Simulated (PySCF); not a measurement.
PySCF input for Si(H)3(Me) cation (CH6Si), SMILES C[SiH3] (connectivity only; charge and spin as stated), charge +1, multiplicity 2, PBE/def2-TZVPD. The structure is a stationary point at B3LYP-D3(BJ)/def2-TZVP. The spin state was assumed, not searched. The isomer is the one that the SMILES or the coordinates give; other isomers of the formula were not compared.

```python
import numpy as np
from pyscf import gto, scf, dft, lo
from pyscf.data import radii
from pyscf.prop.polarizability import uks as pol

mol = gto.M(
    atom='''
    Si   -0.00000000    0.00000000    0.78269094
    C     0.00000000   -0.00000000   -1.49568289
    H    -1.26123762    0.72817588    0.97395056
    H     1.26123761    0.72817588    0.97395056
    H     0.00000000   -1.45635176    0.97395057
    H    -0.93322285   -0.53879646   -1.63514252
    H     0.93322285   -0.53879646   -1.63514252
    H    -0.00000001    1.07759293   -1.63514252
    ''',
    basis='def2-TZVPD',
    charge=1,
    spin=1,
    max_memory=1600,
    verbose=4,
)
mf = dft.UKS(mol, xc='pbe').density_fit(auxbasis='def2-universal-jkfit')
mf.grids.level = 3
mf.conv_tol = 1e-10
mf.max_cycle = 100
mf.kernel()
fine, coarse = mf.grids, dft.Grids(mol).set(level=1).build(with_non0tab=True)
for _ in range(3):  # follow internal instabilities
    mf.grids = coarse
    mo, _, stable, _ = mf.stability(return_status=True, nroots=4)
    mf.grids = fine
    if stable:
        break
    mf.kernel(mf.make_rdm1(mo, mf.mo_occ))
mf.analyze()

dm = mf.make_rdm1()
dma, dmb = (dm[0], dm[1]) if dm.ndim == 3 else (dm / 2, dm / 2)
S, Zs, sl = mol.intor('int1e_ovlp'), mol.atom_charges(), mol.aoslice_by_atom()[:, 2:]
def atom_sum(d, blocks=sl):
    return np.array([d[p0:p1].sum() for p0, p1 in blocks])
pop = {'Mulliken': (atom_sum(np.diag(dma @ S)), atom_sum(np.diag(dmb @ S)))}
for name, c in (('lowdin', lo.orth_ao(mol, 'lowdin', pre_orth_ao=None)), ('meta_lowdin', lo.orth_ao(mol, 'meta_lowdin'))):
    c = S @ c
    pop[name] = (atom_sum(np.diag(c.T @ dma @ c)), atom_sum(np.diag(c.T @ dmb @ c)))

for name, (a, b) in pop.items():
    print(name, 'charges', (Zs - a - b).round(4), 'spin', (a - b).round(4))
PS, RS = (dma + dmb) @ S, (dma - dmb) @ S
mayer = np.array([[(PS[a:b, c:d] * PS[c:d, a:b].T + RS[a:b, c:d] * RS[c:d, a:b].T).sum() for c, d in sl] for a, b in sl])
c = S @ lo.orth_ao(mol, 'lowdin', pre_orth_ao=None)
wa, wb = c.T @ dma @ c, c.T @ dmb @ c
wiberg = np.array([[2 * (wa[a:b, e:f]**2 + wb[a:b, e:f]**2).sum() for e, f in sl] for a, b in sl])
for i in range(mol.natm):
    for j in range(i):
        if max(mayer[i, j], wiberg[i, j]) > 0.1:
            print(f'bond order {mol.atom_symbol(j)}{j + 1}-{mol.atom_symbol(i)}{i + 1}: Mayer {mayer[i, j]:.3f}, Wiberg (Lowdin) {wiberg[i, j]:.3f}')
# multipoles about the centre of nuclear charge
Zn = np.array([gto.charge(mol.atom_pure_symbol(i)) for i in range(mol.natm)])
O = Zn @ mol.atom_coords() / Zn.sum()
R = mol.atom_coords() - O
with mol.with_common_orig(O):
    r, rr = mol.intor('int1e_r'), mol.intor('int1e_rr').reshape(3, 3, mol.nao, mol.nao)
dip = (Zs @ R - np.einsum('xij,ij->x', r, dma + dmb)) * 2.541746473
q2 = np.einsum('a,ax,ay->xy', Zs, R, R) - np.einsum('xyij,ij->xy', rr, dma + dmb)
quad = (1.5 * q2 - 0.5 * np.trace(q2) * np.eye(3)) * 1.3450342
print('dipole / D', dip.round(4), 'traceless quadrupole (Buckingham) / D A', quad.round(4))
# charges fitted to the electrostatic potential on shells of 1.4 to 2.0 van der Waals radii
rv = radii.VDW[Zn]
leb = dft.LebedevGrid.MakeAngularGrid(50)[:, :3]
pts = np.vstack([p for s in (1.4, 1.6, 1.8, 2.0) for i in range(mol.natm) for p in [mol.atom_coord(i) + s * rv[i] * leb]
                 for p in [p[(np.linalg.norm(p[:, None] - mol.atom_coords(), axis=2) >= s * rv - 1e-6).all(1)]]])
A = 1 / np.linalg.norm(pts[:, None] - mol.atom_coords(), axis=2)
V = A @ Zs - np.hstack([np.einsum('gij,ij->g', mol.intor('int1e_grids', grids=p), dma + dmb) for p in np.array_split(pts, 40)])
n = mol.natm
esp = np.linalg.solve(np.block([[A.T @ A, np.ones((n, 1))], [np.ones((1, n)), np.zeros((1, 1))]]), np.r_[A.T @ V, mol.charge])[:n]
print('ESP charges', esp.round(4))
p = pol.Polarizability(mf)
p.max_cycle_cphf = 60
try:
    alpha = p.polarizability()
except RuntimeError as err:
    print('polarisability failed:', err)
```

Program output:

```
PySCF version 2.14.0

[INPUT] verbose = 4
[INPUT] num. atoms = 8
[INPUT] num. electrons = 25
[INPUT] charge = 1
[INPUT] spin (= nelec alpha-beta = 2S) = 1
[INPUT] symmetry False subgroup None
[INPUT] Mole.unit = angstrom
[INPUT] Symbol           X                Y                Z      unit          X                Y                Z       unit  Magmom
[INPUT]  1 Si     0.000000000000   0.000000000000   0.782690940000 AA    0.000000000000   0.000000000000   1.479071516778 Bohr   0.0
[INPUT]  2 C      0.000000000000   0.000000000000  -1.495682890000 AA    0.000000000000   0.000000000000  -2.826431031298 Bohr   0.0
[INPUT]  3 H     -1.261237620000   0.728175880000   0.973950560000 AA   -2.383393679798   1.376052983714   1.840499817267 Bohr   0.0
[INPUT]  4 H      1.261237610000   0.728175880000   0.973950560000 AA    2.383393660901   1.376052983714   1.840499817267 Bohr   0.0
[INPUT]  5 H      0.000000000000  -1.456351760000   0.973950570000 AA    0.000000000000  -2.752105967428   1.840499836164 Bohr   0.0
[INPUT]  6 H     -0.933222850000  -0.538796460000  -1.635142520000 AA   -1.763535599686  -1.018177746285  -3.089971537431 Bohr   0.0
[INPUT]  7 H      0.933222850000  -0.538796460000  -1.635142520000 AA    1.763535599686  -1.018177746285  -3.089971537431 Bohr   0.0
[INPUT]  8 H     -0.000000010000   1.077592930000  -1.635142520000 AA   -0.000000018897   2.036355511468  -3.089971537431 Bohr   0.0

nuclear repulsion = 58.129836046177
number of shells = 58
number of NR pGTOs = 187
number of NR cGTOs = 134
basis = def2-TZVPD
ecp = {}


[settings echo left out]
init E= -330.637905172286
  alpha nocc = 13  HOMO = -0.287124818870598  LUMO = -0.0772118615163606
  beta  nocc = 12  HOMO = -0.360333737379459  LUMO = -0.287124818870605

WARN: HOMO -0.287124818870598 >= LUMO -0.287124818870605

cycle= 1 E= -330.60773288336  delta_E= 0.0302  |g|= 0.177  |ddm|= 1.31
  alpha nocc = 13  HOMO = -0.532280595238461  LUMO = -0.275680829002951
[...]
spin_pop of  1 C 3dxz      0.00001
spin_pop of  1 C 3dx2-y2    0.00006
spin_pop of  1 C 4dxy     -0.00002
spin_pop of  1 C 4dyz     -0.00002
spin_pop of  1 C 4dz^2    -0.00010
spin_pop of  1 C 4dxz     -0.00002
spin_pop of  1 C 4dx2-y2   -0.00002
spin_pop of  1 C 5dxy      0.00001
spin_pop of  1 C 5dyz      0.00002
spin_pop of  1 C 5dz^2     0.00004
spin_pop of  1 C 5dxz      0.00002
spin_pop of  1 C 5dx2-y2    0.00001
spin_pop of  1 C 4f-3      0.00017
spin_pop of  1 C 4f-2      0.00000
spin_pop of  1 C 4f-1     -0.00014
spin_pop of  1 C 4f+0      0.00008
spin_pop of  1 C 4f+1     -0.00014
spin_pop of  1 C 4f+2      0.00000
spin_pop of  1 C 4f+3      0.00000
spin_pop of  2 H 1s        0.01093
spin_pop of  2 H 2s        0.00016
spin_pop of  2 H 3s        0.00007
spin_pop of  2 H 2px       0.00007
spin_pop of  2 H 2py       0.00003
spin_pop of  2 H 2pz       0.00003
spin_pop of  2 H 3px       0.00008
spin_pop of  2 H 3py       0.00004
spin_pop of  2 H 3pz       0.00025
spin_pop of  3 H 1s        0.01093
spin_pop of  3 H 2s        0.00016
spin_pop of  3 H 3s        0.00007
spin_pop of  3 H 2px       0.00007
spin_pop of  3 H 2py       0.00003
spin_pop of  3 H 2pz       0.00003
spin_pop of  3 H 3px       0.00008
spin_pop of  3 H 3py       0.00004
spin_pop of  3 H 3pz       0.00025
spin_pop of  4 H 1s        0.01094
spin_pop of  4 H 2s        0.00016
spin_pop of  4 H 3s        0.00007
spin_pop of  4 H 2px       0.00001
spin_pop of  4 H 2py       0.00009
spin_pop of  4 H 2pz       0.00003
spin_pop of  4 H 3px       0.00002
spin_pop of  4 H 3py       0.00010
spin_pop of  4 H 3pz       0.00025
spin_pop of  5 H 1s       -0.00900
spin_pop of  5 H 2s       -0.00014
spin_pop of  5 H 3s        0.00008
spin_pop of  5 H 2px       0.00001
spin_pop of  5 H 2py       0.00002
spin_pop of  5 H 2pz      -0.00002
spin_pop of  5 H 3px       0.00007
spin_pop of  5 H 3py       0.00003
spin_pop of  5 H 3pz       0.00007
spin_pop of  6 H 1s       -0.00900
spin_pop of  6 H 2s       -0.00014
spin_pop of  6 H 3s        0.00008
spin_pop of  6 H 2px       0.00001
spin_pop of  6 H 2py       0.00002
spin_pop of  6 H 2pz      -0.00002
spin_pop of  6 H 3px       0.00007
spin_pop of  6 H 3py       0.00003
spin_pop of  6 H 3pz       0.00007
spin_pop of  7 H 1s       -0.00900
spin_pop of  7 H 2s       -0.00014
spin_pop of  7 H 3s        0.00008
spin_pop of  7 H 2px       0.00002
spin_pop of  7 H 2py       0.00001
spin_pop of  7 H 2pz      -0.00002
spin_pop of  7 H 3px       0.00001
spin_pop of  7 H 3py       0.00009
spin_pop of  7 H 3pz       0.00007
 ** Mulliken Spin Density (per atom)  **
spin density of  0 Si =      0.29445
spin density of  1 C =      0.69723
spin density of  2 H =      0.01166
spin density of  3 H =      0.01166
spin density of  4 H =      0.01166
spin density of  5 H =     -0.00889
spin density of  6 H =     -0.00889
spin density of  7 H =     -0.00889
 ** Mulliken pop alpha/beta on meta-lowdin orthogonal AOs **
 ** Mulliken pop       alpha | beta **
pop of  0 Si 1s        0.99999 | 0.99999
pop of  0 Si 2s        0.99977 | 0.99977
pop of  0 Si 3s        0.59475 | 0.58656
pop of  0 Si 4s        0.00321 | 0.00280
pop of  0 Si 5s        0.00013 | 0.00012
pop of  0 Si 6s        0.00008 | 0.00007
pop of  0 Si 2px       0.99990 | 0.99990
pop of  0 Si 2py       0.99990 | 0.99990
pop of  0 Si 2pz       0.99988 | 0.99986
pop of  0 Si 3px       0.44576 | 0.44222
pop of  0 Si 3py       0.44576 | 0.44222
pop of  0 Si 3pz       0.29966 | 0.02930
pop of  0 Si 4px       0.00748 | 0.00738
pop of  0 Si 4py       0.00748 | 0.00738
pop of  0 Si 4pz       0.00333 | 0.00112
pop of  0 Si 5px       0.00014 | 0.00014
pop of  0 Si 5py       0.00014 | 0.00014
pop of  0 Si 5pz       0.00007 | 0.00004
pop of  0 Si 6px       0.00003 | 0.00003
pop of  0 Si 6py       0.00003 | 0.00003
pop of  0 Si 6pz       0.00001 | 0.00000
pop of  0 Si 3dxy      0.00355 | 0.00358
pop of  0 Si 3dyz      0.00033 | 0.00019
pop of  0 Si 3dz^2     0.00570 | 0.00066
pop of  0 Si 3dxz      0.00033 | 0.00019
pop of  0 Si 3dx2-y2    0.00355 | 0.00358
pop of  0 Si 4dxy      0.00119 | 0.00120
pop of  0 Si 4dyz      0.00068 | 0.00064
pop of  0 Si 4dz^2     0.00071 | 0.00071
pop of  0 Si 4dxz      0.00068 | 0.00064
pop of  0 Si 4dx2-y2    0.00119 | 0.00120
pop of  0 Si 5dxy      0.00005 | 0.00006
pop of  0 Si 5dyz      0.00010 | 0.00008
pop of  0 Si 5dz^2     0.00021 | 0.00001
pop of  0 Si 5dxz      0.00010 | 0.00008
pop of  0 Si 5dx2-y2    0.00005 | 0.00006
pop of  0 Si 4f-3      0.00083 | 0.00063
pop of  0 Si 4f-2      0.00000 | 0.00000
pop of  0 Si 4f-1      0.00001 | 0.00002
pop of  0 Si 4f+0      0.00032 | 0.00013
pop of  0 Si 4f+1      0.00001 | 0.00002
pop of  0 Si 4f+2      0.00000 | 0.00000
pop of  0 Si 4f+3      0.00000 | 0.00000
pop of  1 C 1s        0.99992 | 0.99993
pop of  1 C 2s        0.58519 | 0.55813
pop of  1 C 3s        0.00127 | 0.00128
pop of  1 C 4s        0.00088 | 0.00047
pop of  1 C 5s        0.00007 | 0.00006
pop of  1 C 6s        0.00016 | 0.00010
pop of  1 C 2px       0.60152 | 0.58907
pop of  1 C 2py       0.60152 | 0.58907
pop of  1 C 2pz       0.67308 | 0.02945
pop of  1 C 3px       0.00150 | 0.00153
pop of  1 C 3py       0.00150 | 0.00153
pop of  1 C 3pz       0.00066 | 0.00068
pop of  1 C 4px       0.00023 | 0.00017
pop of  1 C 4py       0.00023 | 0.00017
pop of  1 C 4pz       0.00045 | 0.00000
pop of  1 C 3dxy      0.00096 | 0.00090
pop of  1 C 3dyz      0.00008 | 0.00007
pop of  1 C 3dz^2     0.00132 | 0.00065
pop of  1 C 3dxz      0.00008 | 0.00007
pop of  1 C 3dx2-y2    0.00096 | 0.00090
pop of  1 C 4dxy      0.00011 | 0.00012
pop of  1 C 4dyz      0.00024 | 0.00026
pop of  1 C 4dz^2     0.00015 | 0.00025
pop of  1 C 4dxz      0.00024 | 0.00026
pop of  1 C 4dx2-y2    0.00011 | 0.00012
pop of  1 C 5dxy      0.00017 | 0.00016
pop of  1 C 5dyz      0.00026 | 0.00024
pop of  1 C 5dz^2     0.00021 | 0.00017
pop of  1 C 5dxz      0.00026 | 0.00024
pop of  1 C 5dx2-y2    0.00017 | 0.00016
pop of  1 C 4f-3      0.00081 | 0.00063
pop of  1 C 4f-2      0.00001 | 0.00001
pop of  1 C 4f-1      0.00002 | 0.00017
pop of  1 C 4f+0      0.00017 | 0.00009
pop of  1 C 4f+1      0.00002 | 0.00017
pop of  1 C 4f+2      0.00001 | 0.00001
pop of  1 C 4f+3      0.00000 | 0.00000
pop of  2 H 1s        0.49424 | 0.48331
pop of  2 H 2s        0.00365 | 0.00350
pop of  2 H 3s        0.00029 | 0.00022
pop of  2 H 2px       0.00207 | 0.00200
pop of  2 H 2py       0.00099 | 0.00096
pop of  2 H 2pz       0.00015 | 0.00012
pop of  2 H 3px       0.00032 | 0.00024
pop of  2 H 3py       0.00064 | 0.00061
pop of  2 H 3pz       0.00033 | 0.00008
pop of  3 H 1s        0.49424 | 0.48331
pop of  3 H 2s        0.00365 | 0.00350
pop of  3 H 3s        0.00029 | 0.00022
pop of  3 H 2px       0.00207 | 0.00200
pop of  3 H 2py       0.00099 | 0.00096
pop of  3 H 2pz       0.00015 | 0.00012
pop of  3 H 3px       0.00032 | 0.00024
pop of  3 H 3py       0.00064 | 0.00061
pop of  3 H 3pz       0.00033 | 0.00008
pop of  4 H 1s        0.49424 | 0.48331
pop of  4 H 2s        0.00365 | 0.00350
pop of  4 H 3s        0.00029 | 0.00022
pop of  4 H 2px       0.00044 | 0.00043
pop of  4 H 2py       0.00262 | 0.00253
pop of  4 H 2pz       0.00015 | 0.00012
pop of  4 H 3px       0.00081 | 0.00079
pop of  4 H 3py       0.00016 | 0.00006
pop of  4 H 3pz       0.00033 | 0.00008
pop of  5 H 1s        0.39020 | 0.39920
pop of  5 H 2s        0.00251 | 0.00265
pop of  5 H 3s        0.00194 | 0.00186
pop of  5 H 2px       0.00052 | 0.00051
pop of  5 H 2py       0.00029 | 0.00027
pop of  5 H 2pz       0.00018 | 0.00021
pop of  5 H 3px       0.00031 | 0.00024
pop of  5 H 3py       0.00044 | 0.00041
pop of  5 H 3pz       0.00036 | 0.00029
pop of  6 H 1s        0.39020 | 0.39920
pop of  6 H 2s        0.00251 | 0.00265
pop of  6 H 3s        0.00194 | 0.00186
pop of  6 H 2px       0.00052 | 0.00051
pop of  6 H 2py       0.00029 | 0.00027
pop of  6 H 2pz       0.00018 | 0.00021
pop of  6 H 3px       0.00031 | 0.00024
pop of  6 H 3py       0.00044 | 0.00041
pop of  6 H 3pz       0.00036 | 0.00029
pop of  7 H 1s        0.39020 | 0.39920
pop of  7 H 2s        0.00251 | 0.00265
pop of  7 H 3s        0.00194 | 0.00185
pop of  7 H 2px       0.00018 | 0.00016
pop of  7 H 2py       0.00063 | 0.00062
pop of  7 H 2pz       0.00018 | 0.00021
pop of  7 H 3px       0.00051 | 0.00050
pop of  7 H 3py       0.00024 | 0.00016
pop of  7 H 3pz       0.00036 | 0.00029
In total            13.00000 | 12.00000
 [note: PySCF takes these on meta-Lowdin orbitals]
 ** Mulliken atomic charges   ( Nelec_alpha | Nelec_beta ) **
charge of  0Si =      0.64018  (     6.82714      6.53268 )
charge of  1C =     -0.25184  (     3.47453      2.77731 )
charge of  2H =      0.00628  (     0.50269      0.49103 )
charge of  3H =      0.00628  (     0.50269      0.49103 )
charge of  4H =      0.00628  (     0.50269      0.49103 )
charge of  5H =      0.19761  (     0.39675      0.40564 )
charge of  6H =      0.19761  (     0.39675      0.40564 )
charge of  7H =      0.19761  (     0.39675      0.40564 )

WARN: System has nonzero charge 1; the dipole moment is origin-dependent.
Location of origin: [0. 0. 0.]

Dipole moment(X, Y, Z, Debye): -0.00000,  0.00004, -0.63026
Mulliken charges [ 0.2234 -0.4729  0.1214  0.1214  0.1214  0.2951  0.2951  0.295 ] spin [0.3483 0.5319 0.0141 0.0141 0.0141 0.0259 0.0259 0.0259]
lowdin charges [ 0.9053  0.0471 -0.0415 -0.0415 -0.0415  0.0574  0.0574  0.0574] spin [0.2654 0.5734 0.0248 0.0248 0.0248 0.0289 0.0289 0.0289]
meta_lowdin charges [ 0.6402 -0.2518  0.0063  0.0063  0.0063  0.1976  0.1976  0.1976] spin [ 0.2945  0.6972  0.0117  0.0117  0.0117 -0.0089 -0.0089 -0.0089]
bond order Si1-C2: Mayer 0.660, Wiberg (Lowdin) 0.735
bond order Si1-H3: Mayer 0.884, Wiberg (Lowdin) 0.915
bond order C2-H3: Mayer 0.023, Wiberg (Lowdin) 0.113
bond order Si1-H4: Mayer 0.884, Wiberg (Lowdin) 0.915
bond order C2-H4: Mayer 0.023, Wiberg (Lowdin) 0.113
bond order H3-H4: Mayer 0.024, Wiberg (Lowdin) 0.112
bond order Si1-H5: Mayer 0.884, Wiberg (Lowdin) 0.915
bond order C2-H5: Mayer 0.023, Wiberg (Lowdin) 0.113
bond order H3-H5: Mayer 0.024, Wiberg (Lowdin) 0.112
bond order H4-H5: Mayer 0.024, Wiberg (Lowdin) 0.112
bond order Si1-H6: Mayer 0.007, Wiberg (Lowdin) 0.106
bond order C2-H6: Mayer 0.897, Wiberg (Lowdin) 0.958
bond order Si1-H7: Mayer 0.007, Wiberg (Lowdin) 0.106
bond order C2-H7: Mayer 0.897, Wiberg (Lowdin) 0.958
bond order H6-H7: Mayer 0.038, Wiberg (Lowdin) 0.118
bond order Si1-H8: Mayer 0.007, Wiberg (Lowdin) 0.106
bond order C2-H8: Mayer 0.898, Wiberg (Lowdin) 0.958
bond order H6-H8: Mayer 0.038, Wiberg (Lowdin) 0.118
bond order H7-H8: Mayer 0.038, Wiberg (Lowdin) 0.118
dipole / D [ 0.      0.     -0.6303] traceless quadrupole (Buckingham) / D A [[-3.9542 -0.      0.    ]
 [-0.     -3.9542 -0.    ]
 [ 0.     -0.      7.9084]]
ESP charges [ 0.6085 -0.1629  0.0038  0.0038  0.0054  0.1813  0.1813  0.1788]
Isotropic polarizability 38.7237918375
Polarizability anisotropy 10.4225207369
```

Self-consistency was reached.
